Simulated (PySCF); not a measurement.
OS, triplet, at a GFN2-xTB geometry. Base run: PBE0/def2-SVP (PySCF).

Geometry (Å):
```xyz
2

O      0.0000     0.0000    -0.9780
S      0.0000     0.0000     0.4890
```
Charge 0, spin multiplicity 3.
Orbitals are unrestricted.
All else is at PySCF's defaults.
Base energy -472.94937 Eh.

Variants of this job, named by their change:

```
change                                                            ΔE vs base (kcal/mol)   <S^2>  SCF cycles  dipole (D)
----------------------------------------------------------------  ---------------------  ------  ----------  ----------
base                                                                              0.000   2.007          10        1.62
charge = 0; multiplicity = 5; reference = restricted open-shell                   222.7   6.000          10        0.67
charge = 0; multiplicity = 1                                                      31.76   0.000           9        1.64
charge = 2; multiplicity = 3                                                      817.8   2.020          12           -
charge = 1; multiplicity = 2                                                      244.5   0.753          12           -
charge = 1; multiplicity = 4                                                      342.9   3.760          11           -
charge = -1; multiplicity = 2                                                      3.06   0.753          10           -
charge = -1; multiplicity = 2; reference = restricted open-shell                   4.05   0.750          10           -
charge = 0; multiplicity = 5                                                      220.3   6.007           9        0.64
charge = 0; multiplicity = 7                                                      601.5  12.004          10        1.16
charge = 0; multiplicity = 7; reference = restricted open-shell                   603.5  12.000          10        1.14
charge = 1; multiplicity = 2; reference = restricted open-shell                   245.5   0.750           9           -
reference = restricted open-shell                                                  1.94   2.000          10        1.66
```

Open shells are given as the SCF converged; they aren't shown to be the lowest states, and a large step between rows can be another state.

All states are at the same geometry, so the differences are vertical. Another spin state of an ion may lie lower. Anions depend strongly on diffuse functions, and one that lies above the neutral species isn't bound at this level. A row whose <S^2> is well above S(S+1) is a mixture of spin states.
